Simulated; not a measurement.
Reaction: BP2H5 (SMILES B(P)P) → BPH3 (SMILES [BH]P, doublet) + PH2 (SMILES [PH2], doublet) (the B-P bond breaks)
Each species at its own B3LYP-D3(BJ)/def2-TZVP minimum.

Total energies in hartree. Open shells are spin-unrestricted; no spin-orbit coupling. Cores are frozen in correlated methods. No relativity.

| species | HF/cc-pV(T+d)Z | CCSD(T)/cc-pV(T+d)Z | HF/cc-pV(Q+d)Z | CCSD(T)/cc-pV(Q+d)Z | CCSD(T)/cc-pV(D+d)Z | CCSDT(Q)/cc-pV(D+d)Z |
|---|---|---|---|---|---|---|
| 1: BP2H5 (SMILES PBP) | -709.09867 | -709.59019 | -709.10695 | -709.62488 | -709.47133 | -709.47372 |
| 2: BPH3 (SMILES [BH]P, doublet) | -367.11326 | -367.39529 | -367.11820 | -367.41518 | -367.32663 | -367.32830 |
| 3: PH2 (SMILES [PH2], doublet) | -341.88871 | -342.05854 | -341.89218 | -342.07094 | -342.01350 | -342.01425 |

Work out the bond dissociation energy (electronic) in kcal/mol: take Hartree-Fock from cc-pV(Q+d)Z, extrapolate the CCSD(T) correlation energy as X^-3 (X = 3, 4), and add CCSDT(Q) - CCSD(T) in cc-pV(D+d)Z. 1 hartree = 627.51 kcal/mol.


Species 1: correlation (64·(-0.51793) - 27·(-0.49152))/37 = -0.53720; step -0.00239; E1 = -709.10695 + (-0.53720) + (-0.00239) = -709.64654
Species 2: correlation (64·(-0.29698) - 27·(-0.28203))/37 = -0.30789; step -0.00167; E2 = -367.11820 + (-0.30789) + (-0.00167) = -367.42776
Species 3: correlation (64·(-0.17876) - 27·(-0.16983))/37 = -0.18528; step -0.00075; E3 = -341.89218 + (-0.18528) + (-0.00075) = -342.07821
-1·E1 +1·E2 +1·E3 = 0.14057 hartree = 88.2 kcal/mol.
